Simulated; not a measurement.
System: ketene, C2H2O, charge 0, multiplicity 1. SMILES: C=C=O
Geometry: optimised at B3LYP-D3(BJ)/def2-TZVP.

Wanted: vertical triplet-singlet gap, E(triplet) - E(singlet), in eV. Conventions: non-relativistic; spin-orbit terms left out; dispersion terms only where a functional's name holds one; open shells spin-unrestricted; each state is the SCF solution reached for its charge and spin; 6-31G* and kin with 6d, 5d where marked; frozen cores in correlated levels. CBS(X,Y): correlation extrapolated as X^-3; Hartree-Fock from the larger set. The bracket is a focal-point correction in the basis named. First-principles rows: single points at B3LYP-D3(BJ) geometries. Levels can end on unlike triplets.

```csv
species,coefficient,"E at B3LYP/6-31G*, Eh","E at PBE/def2-TZVPD, Eh"
"charge 0, triplet",+1,-152.46895,-152.35860
"charge 0, singlet",-1,-152.59811,-152.49047
```

Coupled cluster is a level with limits of its own, used here on species with T1 under 0.025 (0.045 for open shells) and stable references: RI-MP2/CBS(aug-cc-pVTZ,aug-cc-pVQZ)+[CCSD(T)-MP2]/aug-cc-pVTZ. Value to compare with, RI-MP2/CBS(aug-cc-pVTZ,aug-cc-pVQZ)+[CCSD(T)-MP2]/aug-cc-pVTZ: 3.82 eV. 1 Eh = 27.2114 eV.

Task: Compute it at each level from the table, and compare with RI-MP2/CBS(aug-cc-pVTZ,aug-cc-pVQZ)+[CCSD(T)-MP2]/aug-cc-pVTZ.

Result: 
- B3LYP/6-31G*: the sum of coefficient times E is 0.12916 Eh, or 3.515 eV. Result: 3.51 eV. Its difference against RI-MP2/CBS(aug-cc-pVTZ,aug-cc-pVQZ)+[CCSD(T)-MP2]/aug-cc-pVTZ is -0.31 eV.
- PBE/def2-TZVPD: the sum of coefficient times E is 0.13187 Eh, or 3.588 eV. Result: 3.59 eV. Its difference against RI-MP2/CBS(aug-cc-pVTZ,aug-cc-pVQZ)+[CCSD(T)-MP2]/aug-cc-pVTZ is -0.23 eV.
